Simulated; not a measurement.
Input file for the program: U-CCSD(T)/cc-pVTZ on C3H6 (SMILES C=CC), a point of a bond scan (R = 1.094 Å).

Input:
```yaml
crystal:
  periodic: [false, false, false]
  atoms:
    - {symbol: C, position_ang: [1.24573912, 0.07050533, -0.34899722]}
    - {symbol: C, position_ang: [0.18042594, -0.14572451, 0.41167874]}
    - {symbol: C, position_ang: [-1.23906638, 0.05241166, -0.01610305]}
    - {symbol: H, position_ang: [1.15026196, 0.41909480, -1.37155514]}
    - {symbol: H, position_ang: [2.25010918, -0.09216646, 0.02031564]}
    - {symbol: H, position_ang: [0.32690939, -0.49504454, 1.43066972]}
    - {symbol: H, position_ang: [-1.74324988, 0.78187671, 0.62448064]}
    - {symbol: H, position_ang: [-1.30037968, 0.40264128, -1.04736228]}
    - {symbol: H, position_ang: [-1.80624305, -0.87955666, 0.06398058]}
basis:
  gaussian:
    orbitals: cc-pVTZ
correlation: {method: ccsd_t, electrons: outside_noble_gas}
scf: {omitted_lower_state_checks: [cluster_reference]}
magnetization: {spin_polarized: true, initial_magnetization: 0}
```

Program output:

```
WARN dft: RAYON_NUM_THREADS=2 ignored (pool sized by the plan → 2); use --threads N
Functional definition: HF
these checks for a lower state are left out or cut short: cluster_reference
integrals: 0.90 GiB planned
972 factors; integrals over basis functions are off by at most 1.1e-3 eV
mean field: 0.52 GiB planned
mean field evaluation 1: about -3184.5324 eV, gradient 2.1e1 eV
mean field evaluation 2: about -3184.5335 eV, gradient 2.1e1 eV
mean field evaluation 4: about -3186.8743 eV, gradient 1.9e0 eV
mean field evaluation 8: about -3186.9019 eV, gradient 1.3e-1 eV
mean field evaluation 16: about -3186.8901 eV, gradient 2.0e-1 eV
mean field -3186.90200357 eV, -117.1164884716 hartree, gradient 2.4e-6 eV, S^2 0.000000; 2 other end points of the search recorded, 0 dependent functions left out
3 core orbitals not correlated
reference -3186.90200357 eV, -117.1164884716 hartree; 9, 9 occupied and 162, 162 virtual orbitals, 972 factors
second order -13.85769350 eV of doubles, -0.00000000 eV of singles
coupled cluster: 2.48 GiB planned
cycle   1  -14.35972309 eV  change   -5.0e-1 eV  update   7.5e-2
cycle   2  -14.72188740 eV  change   -3.6e-1 eV  update   2.3e-2
cycle   3  -14.78681174 eV  change   -6.5e-2 eV  update   9.8e-3
cycle   4  -14.78550334 eV  change    1.3e-3 eV  update   2.7e-3
cycle   5  -14.78551600 eV  change   -1.3e-5 eV  update   7.9e-4
cycle   6  -14.78548574 eV  change    3.0e-5 eV  update   2.2e-4
cycle   7  -14.78549095 eV  change   -5.2e-6 eV  update   5.6e-5
cycle   8  -14.78550554 eV  change   -1.5e-5 eV  update   2.4e-5
cycle   9  -14.78550498 eV  change    5.6e-7 eV  update   7.0e-6
perturbative correction -0.61066167 eV, -0.0224414025 hartree
Total energy: -3202.29817023 eV, -117.6822871601 hartree
Checks for a lower state left out: cluster_reference
```

Self-consistency was reached.

Cost: very roughly 100 core-seconds.
